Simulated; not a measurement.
Breaking the C1–H3 bond in CH2O (SMILES C=O) (multiplicity 1 held, fragments rigid). Energies count from the point at 1.108 Å.
Geometry at that point (charge 0, multiplicity 1):
```xyz
4

C     -0.5167     0.0983     0.0005
O      0.6610    -0.1258    -0.0006
H     -1.2695    -0.7141     0.0007
H     -0.9186     1.1303     0.0013
```

R- and RO- levels are restricted; in cc, def2 and unpolarised 6-31G sets they are followed outwards from rest. Active spaces are followed from a long bond inwards. Curves can end on different states.

Frozen-core correlation.

Run with an electronic-structure code (Gaussian basis) for Hartree–Fock, density functionals and correlated methods.

R-PBE/cc-pVTZ gives 4.874 eV for the energy at R = 3.544 Å.

How do the other levels lie against it? Give each less PBE: R-r2SCAN/cc-pVTZ, R-B3LYP/cc-pVTZ, R-wB97X-V/cc-pVTZ, R-MP2/cc-pVTZ, R-CCSD(T)/cc-pVTZ, SC-NEVPT2 on CASSCF(2,2)/cc-pVTZ, FIC-MRCISD+Q on CASSCF(2,2)/cc-pVTZ.

R-r2SCAN/cc-pVTZ 0.367; R-B3LYP/cc-pVTZ 0.588; R-wB97X-V/cc-pVTZ 1.631; R-MP2/cc-pVTZ 0.382; R-CCSD(T)/cc-pVTZ -1.210; SC-NEVPT2 on CASSCF(2,2)/cc-pVTZ -1.020; FIC-MRCISD+Q on CASSCF(2,2)/cc-pVTZ -0.769 eV. 4 of 7 lie above PBE; the widest gap is to R-wB97X-V/cc-pVTZ. Restricted CCSD(T) tends to turn over on a bond stretched this far: its value, here below both multireference levels, is a failure of the method and not the bond's true energy.

Doubts at one or more of the structures used: a restricted determinant that unrestricted orbitals would lower (R-PBE/cc-pVTZ, R-r2SCAN/cc-pVTZ, R-B3LYP/cc-pVTZ, R-wB97X-V/cc-pVTZ, R-MP2/cc-pVTZ, R-CCSD(T)/cc-pVTZ); other coupled-cluster roots lie near (R-CCSD(T)/cc-pVTZ); T1 above 0.05 (R-CCSD(T)/cc-pVTZ).

The program is a code for electronic structure.
